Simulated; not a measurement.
Pulling on the N1–N2 bond in N2 (multiplicity 1 held). Energies count from the point at 1.091 Å.


Signs of static correlation in cc-pVDZ, with CASSCF(10,8), from runs.

| R (Å) | T1 of restricted CCSD | ⟨S²⟩ of UHF | largest double amplitude of restricted CCSD | weight of the CASSCF reference in MRCISD | CASSCF natural occupations |
|---|---|---|---|---|---|
| 0.873 | 0.006 | 0.000 | 0.060 | 0.959 | 2.00 1.99 1.99 1.97 1.97 0.03 0.03 0.01 |
| 0.982 | 0.009 | 0.000 | 0.081 | 0.957 | 2.00 1.99 1.99 1.96 1.96 0.05 0.05 0.01 |
| 1.091 | 0.012 | 0.000 | 0.103 | 0.955 | 2.00 1.99 1.98 1.94 1.94 0.06 0.06 0.02 |
| 1.200 | 0.015 | 0.454 | 0.126 | 0.954 | 2.00 1.99 1.97 1.92 1.92 0.09 0.09 0.03 |
| 1.309 | 0.018 | 1.075 | 0.153 | 0.952 | 1.99 1.99 1.96 1.89 1.89 0.11 0.11 0.04 |
| 1.473 | 0.023 | 1.611 | (withheld) | 0.949 | 1.99 1.99 1.94 1.83 1.83 0.18 0.18 0.07 |
| 1.636 | 0.028 | 2.039 | (withheld) | 0.947 | 1.99 1.99 1.90 1.72 1.72 0.28 0.28 0.11 |
| 1.909 | 0.036 | 2.655 | 0.398 | 0.944 | 2.00 1.99 1.74 1.41 1.41 0.59 0.59 0.26 |
| 2.182 | 0.044 | 2.879 | 0.615 | 0.944 | 2.00 2.00 1.49 1.18 1.18 0.82 0.82 0.51 |
| 2.509 | 0.052 | 2.966 | 0.784 | 0.945 | 2.00 2.00 1.28 1.07 1.07 0.93 0.93 0.72 |
| 2.945 | 0.055 | 2.998 | 0.856 | 0.945 | 2.00 2.00 1.14 1.03 1.03 0.97 0.97 0.86 |
| 3.491 | 0.053 | 3.007 | 0.878 | 0.945 | 2.00 2.00 1.05 1.01 1.01 0.99 0.99 0.95 |
| 4.364 | 0.050 | 3.008 | 0.882 | 0.945 | 2.00 2.00 1.01 1.00 1.00 1.00 1.00 0.99 |

Q: Complete the blanks.

A: 
- 1.473, largest double amplitude of restricted CCSD: 0.199
- 1.636, largest double amplitude of restricted CCSD: 0.256

Doubts at one or more of the structures used: a restricted determinant that unrestricted orbitals would lower (R-CCSD(T)/cc-pVDZ); other coupled-cluster roots lie near (R-CCSD(T)/cc-pVDZ); T1 above 0.05 (R-CCSD(T)/cc-pVDZ, U-CCSD(T)/cc-pVDZ); a spin-contaminated determinant (U-CCSD(T)/cc-pVDZ); the program's own flag: large difference (U-CCSD(T)/cc-pVDZ).
